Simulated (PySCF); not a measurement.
Al, doublet (a state made from the parent by changing its charge; the spin is typed, not shown lowest).

PySCF was given this input:
```python
from pyscf import gto, scf, dft

mol = gto.Mole()
mol.atom = '''
    Al    0.000000    0.000000    0.000000
'''
mol.basis = 'aug-cc-pvdz'
mol.charge = 0
mol.spin = 1
mol.verbose = 4
mol.build()

mf = dft.UKS(mol)
mf.xc = 'tpss'
mf.kernel()
```

Task: What is the computed HOMO energy (TPSS/aug-cc-pVDZ (PySCF))?

Result: -3.26 eV

This value belongs to the state on which the SCF converged, which isn't shown to be the lowest.
